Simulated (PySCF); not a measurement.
**Magnetic susceptibility: `C[C@@H](O)C1C=C1`, C5H8O**

Geometry:
```csv
atom,x (Å),y (Å),z (Å)
C1,-1.759,-0.201,0.211
C2,-0.564,0.740,0.165
O3,-0.305,1.314,1.420
C4,0.672,0.044,-0.398
C5,1.557,-0.783,0.488
C6,2.031,0.373,0.128
H7,-1.997,-0.597,-0.789
H8,-1.545,-1.059,0.871
H9,-2.646,0.319,0.602
H10,-0.805,1.588,-0.502
H11,0.147,0.649,1.954
H12,0.557,-0.245,-1.457
H13,1.693,-1.725,1.015
H14,2.842,1.098,0.139
```

Method: GIAO B97-2/pcSseg-1 magnetisability, rotational g tensor and spin-rotation constants, non-relativistic, gas phase (PySCF). Geometry: PBE0-D3(BJ)/def2-SVP.

(1) What are the magnetisability and the molar susceptibility?

(2) Split it along the inertial axes a, b, c into diamagnetic and paramagnetic parts about the centre of mass, with the quadrupole moment.

(3) And the rotational g tensor?

Answers

(1) Isotropic -980 × 10⁻³⁰ J/T², or -59.0 × 10⁻⁶ cm³/mol; principal values -1164, -915, -862 × 10⁻³⁰ J/T², anisotropy 279 × 10⁻³⁰ J/T² (root of half the summed squared differences of the principal values). The susceptibility is in cgs units.

(2) 
| axis | χ (10⁻⁶ cm³/mol) | diamagnetic (10⁻⁶ cm³/mol) | paramagnetic (10⁻⁶ cm³/mol) | summed x² of all electrons (Å²) | quadrupole Θ (D Å) |
| --- | --- | --- | --- | --- | --- |
| a | -57.6 | -271.4 | 213.8 | 96.1 | +0.14 |
| b | -63.6 | -506.6 | 443.0 | 40.7 | -4.52 |
| c | -55.9 | -580.2 | 524.3 | 23.3 | +4.37 |

Anisotropies 2χaa − χbb − χcc = +4.2 and 2χbb − χaa − χcc = -13.7 × 10⁻⁶ cm³/mol. Θ is traceless in Buckingham's convention.

(3) 
```csv
axis,rotational constant (GHz),g,nuclear part,electronic part
a,6.4995,-0.0229,0.6298,-0.6527
b,2.8837,+0.0017,0.6018,-0.6001
c,2.4401,-0.0135,0.5875,-0.6010
```
Asymmetric top; isotopes 12C, 1H, 16O; no vibrational averaging.

Cost: the PySCF run behind this (14 atoms in its input) took 32 s on one thread of Arm Neoverse N1, with a peak memory of 0.7 GiB. The host was shared, so the time is rough.
